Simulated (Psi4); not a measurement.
# C3H4F2 (SMILES C/C(F)=C\F): PBE0/6-31G(d) (spherical functions)

Aim: the energy change on altering one bond length of C3H4F2 at PBE0/6-31G* (spherical functions), from 2 runs. 

The calculation is run with Psi4 1.11.

1 further run of the same task is left out (set aside as unsound or not needed).

## 1. The system as given

C3H4F2: 9 atoms, total charge 0, spin state singlet. As SMILES, `C/C(F)=C\F`. The coordinates come from a PBE0-D4/def2-TZVP relaxation.

Bond lengths: C1–C2 1.476 Å, C2–F3 1.346 Å, C2–C4 1.323 Å, C4–F5 1.339 Å, C1–H6 1.089 Å, C1–H7 1.093 Å, C1–H8 1.093 Å, C4–H9 1.082 Å. Some angles: C1–C2–F3 114.4°, C1–C2–C4 128.4°, F3–C2–C4 117.1°, C2–C4–F5 120.9°, C2–C1–H6 110.3°, C2–C1–H7 110.4°, C2–C1–H8 110.3°, C2–C4–H9 124.5°, F5–C4–H9 114.6°, H6–C1–H7 109.0°.

## 2. Energy and forces at PBE0/6-31G(d) (spherical functions)

Input file calc.py:

```python
import psi4

psi4.set_memory('2200 MB')
psi4.set_num_threads(1)
psi4.set_output_file('psi4.out', False)

mol = psi4.geometry("""
C     -0.083600    -0.905600    -0.707100
C      0.463600     0.193800     0.110900
F      1.803900     0.306600     0.067200
C     -0.190800     1.061800     0.864700
F     -1.525900     1.018200     0.962800
H     -1.168900    -0.934100    -0.623300
H      0.324300    -1.864700    -0.376800
H      0.189000    -0.770100    -1.757300
H      0.276900     1.847900     1.441900
symmetry c1
""")

psi4.set_options({
    'puream': True,
    'e_convergence': 1e-09,
    'd_convergence': 1e-08,
    'scf_type': 'pk',
    'dft_radial_points': 99,
    'dft_spherical_points': 590,
})

e_tot = psi4.gradient('pbe0/6-31G*')
print('gradient / Eh bohr^-1')
print(e_tot.np.round(6))
for k, v in sorted(psi4.core.scalar_variables().items()):
    print(f'{k:45s} {v:18.10f}')
```

Started as:

```console
$ python calc.py
```

psi4.out:

```text
[...]
  Running in c1 symmetry.
[...]
  Nuclear repulsion =  172.975178843140895
[...]
  Multiplicity = 1
[...]
  Nalpha       = 20
  Nbeta        = 20
[...]
    Number of basis functions: 78
[...]
   @RKS iter   1:  -315.89323341054478   -3.22348e-01   6.78963e-03 ADIIS/DIIS
[...]
   @RKS iter  11:  -316.03386041448709   -3.20028e-11   7.71086e-09 DIIS
[...]
    Orbital Energies [Eh]
    ---------------------
    Doubly Occupied:
       1A    -24.787322     2A    -24.785056     3A    -10.312680
       4A    -10.300214     5A    -10.234712     6A     -1.253504
       7A     -1.248511     8A     -0.820070     9A     -0.735238
      10A     -0.609398    11A     -0.555793    12A     -0.536159
      13A     -0.494748    14A     -0.472139    15A     -0.459108
      16A     -0.423908    17A     -0.421667    18A     -0.408552
      19A     -0.369323    20A     -0.248357
[...]
  @RKS Final Energy:  -316.03386041448709
   => Energetics <=
    Nuclear Repulsion Energy =            172.9751788431408954
    One-Electron Energy =                -778.2916268338058217
    Two-Electron Energy =                 318.4088514020161824
    DFT Exchange-Correlation Energy =     -29.1262638258382758
    Empirical Dispersion Energy =           0.0000000000000000
    VV10 Nonlocal Energy =                  0.0000000000000000
    Total Energy =                       -316.0338604144870942
[...]
 Multipole Moments:
 ------------------------------------------------------------------------------------
     Multipole            Electronic (a.u.)      Nuclear  (a.u.)        Total (a.u.)
 ------------------------------------------------------------------------------------
 L = 1.  Multiply by 2.5417464519 to convert [e a0] to [Debye]
 Dipole X            :          0.7591292           -0.7884857           -0.0293565
 Dipole Y            :          3.3359368           -3.5230052           -0.1870683
 Dipole Z            :          2.5719045           -2.7174307           -0.1455262
 Magnitude           :                                                    0.2388185
[...]
  -Total Gradient:
     Atom            X                  Y                   Z
    ------   -----------------  -----------------  -----------------
       1        0.001147874329     0.000162280391     0.000089244711
       2       -0.005024490909     0.001244700776     0.001492511549
       3       -0.002652787021     0.000043458322     0.000293011942
       4        0.003287379971    -0.002855829798    -0.002586365470
       5        0.003054232232    -0.000047197158    -0.000340435411
       6        0.002088084678     0.000259014580    -0.000003978737
       7       -0.000578406122     0.001996101325    -0.000152431293
       8       -0.000342110355     0.000266588882     0.001962734824
       9       -0.000972952126    -0.001044707526    -0.000735605617
[...]
```

The script printed:

```text
gradient / Eh bohr^-1
[[ 1.148e-03  1.620e-04  8.900e-05]
 [-5.024e-03  1.245e-03  1.493e-03]
 [-2.653e-03  4.300e-05  2.930e-04]
 [ 3.287e-03 -2.856e-03 -2.586e-03]
 [ 3.054e-03 -4.700e-05 -3.400e-04]
 [ 2.088e-03  2.590e-04 -4.000e-06]
 [-5.780e-04  1.996e-03 -1.520e-04]
 [-3.420e-04  2.670e-04  1.963e-03]
 [-9.730e-04 -1.045e-03 -7.360e-04]]
CURRENT ENERGY                                   -316.0338604145
CURRENT REFERENCE ENERGY                         -316.0338604145
DD SOLVATION ENERGY                                 0.0000000000
DFT FUNCTIONAL TOTAL ENERGY                      -316.0338604145
DFT TOTAL ENERGY                                 -316.0338604145
DFT VV10 ENERGY                                     0.0000000000
DFT XC ENERGY                                     -29.1262638258
GRID ELECTRONS ALPHA                               20.0000000489
GRID ELECTRONS BETA                                20.0000000489
GRID ELECTRONS TOTAL                               40.0000000978
NUCLEAR REPULSION ENERGY                          172.9751788431
ONE-ELECTRON ENERGY                              -778.2916268338
PCM POLARIZATION ENERGY                             0.0000000000
PE ENERGY                                           0.0000000000
SCF ITERATION ENERGY                             -316.0338604145
SCF ITERATIONS                                     11.0000000000
SCF TOTAL ENERGY                                 -316.0338604145
TWO-ELECTRON ENERGY                               318.4088514020
XC GRID RADIAL POINTS                              99.0000000000
XC GRID SPHERICAL POINTS                          590.0000000000
XC GRID TOTAL POINTS                           494517.0000000000
```

It took 13 s on 1 thread of Intel Xeon 6975P-C (Granite Rapids), shared host; peak memory 1.3 GiB.

## 3. The distorted shape

Input file job.inp:

```
memory 2.2 GB

molecule {
  0 1
  C      0.014583    -1.035830    -0.820196
  C      0.561783     0.063570    -0.002196
  F      1.902083     0.176370    -0.045896
  C     -0.190800     1.061800     0.864700
  F     -1.525900     1.018200     0.962800
  H     -1.070717    -1.064330    -0.736396
  H      0.422483    -1.994930    -0.489896
  H      0.287183    -0.900330    -1.870396
  H      0.276900     1.847900     1.441900
  units angstrom
  symmetry c1
}

set {
  basis 6-31G*
  puream true
  e_convergence 1e-09
  d_convergence 1e-08
  scf_type pk
  dft_radial_points 99
  dft_spherical_points 590
}

result, w = gradient("pbe0", return_wfn=True)
oeprop(w, "WIBERG_LOWDIN_INDICES", "QUADRUPOLE", "LOWDIN_CHARGES")
print_variables()
```

Started as:

```console
$ psi4 job.inp job.out -n 1
```

job.out:

```text
[...]
  Running in c1 symmetry.
[...]
  Nuclear repulsion =  167.020993078439261
[...]
  Multiplicity = 1
[...]
  Nalpha       = 20
  Nbeta        = 20
[...]
    Number of basis functions: 78
[...]
   @RKS iter   1:  -315.87658739787173   -5.37791e-01   6.51189e-03 ADIIS/DIIS
[...]
   @RKS iter  11:  -316.00298628547398   -1.62004e-11   9.46909e-09 DIIS
[...]
  @RKS Final Energy:  -316.00298628547398
   => Energetics <=
    Nuclear Repulsion Energy =            167.0209930784392611
    One-Electron Energy =                -766.3554261458712062
    Two-Electron Energy =                 312.3654373712634538
    DFT Exchange-Correlation Energy =     -29.0339905893054571
    Empirical Dispersion Energy =           0.0000000000000000
    VV10 Nonlocal Energy =                  0.0000000000000000
    Total Energy =                       -316.0029862854739804
[...]
  -Total Gradient:
     Atom            X                  Y                   Z
    ------   -----------------  -----------------  -----------------
       1        0.002890189239    -0.003940400166    -0.003339581370
       2        0.059507413132    -0.089178404671    -0.076668139436
       3        0.007582191539    -0.002722071596    -0.002919619925
       4       -0.061432696730     0.089070559004     0.076787333927
       5       -0.006063985006     0.003436671683     0.003330960347
       6        0.002450970199     0.000020102729    -0.000229871487
       7       -0.000844212716     0.002508933105    -0.000342808806
       8       -0.000533456463     0.000175163260     0.002531542346
       9       -0.003582888170     0.000627398020     0.000851186136
[...]
 Multipole Moments:
 ------------------------------------------------------------------------------------
     Multipole            Electronic (a.u.)      Nuclear  (a.u.)        Total (a.u.)
 ------------------------------------------------------------------------------------
 L = 1.  Multiply by 2.5417464519 to convert [e a0] to [Debye]
 Dipole X            :          0.6944363           -0.7128715           -0.0184352
 Dipole Y            :          3.4049099           -3.6232999           -0.2183900
 Dipole Z            :          2.6330620           -2.8045299           -0.1714679
 Magnitude           :                                                    0.2782719
 L = 2.  Multiply by 1.3450342976 to convert [e a0^2] to [Debye ang]
 Quadrupole XX       :       -224.3877384          201.1558550          -23.2318834
 Quadrupole XY       :         46.3665999          -45.6235257            0.7430742
[...]
```

It took 13 s on 1 thread of Intel Xeon 6975P-C (Granite Rapids), shared host; peak memory 1.2 GiB.

## 4. Outcome

Level: PBE0/6-31G* (spherical functions).

| quantity | value |
| --- | --- |
| first shape: total energy | -316.03386 Eh |
| first shape: dipole moment | 0.61 D |
| first shape: HOMO energy | -6.76 eV |
| first shape: LUMO energy | 1.10 eV |
| first shape: HOMO–LUMO gap | 7.85 eV |
| first shape: largest force on an atom | 0.277 eV/Å |
| distorted shape: total energy | -316.00299 Eh |
| distorted shape: dipole moment | 0.71 D |
| distorted shape: HOMO energy | -6.08 eV |
| distorted shape: LUMO energy | 0.06 eV |
| distorted shape: HOMO–LUMO gap | 6.14 eV |
| distorted shape: largest force on an atom | 6.823 eV/Å |
| energy change with the C2–C4 bond stretched from 1.323 to 1.521 Å | 0.840 eV |

**Reading.** With the C2–C4 bond stretched from 1.323 to 1.521 Å the energy rises by 0.84 eV (19.4 kcal/mol). The first shape isn't relaxed at this level, so the change isn't measured from a minimum. The largest force (first shape) is 0.28 eV/Å: the shape isn't a stationary point for this species at this level.
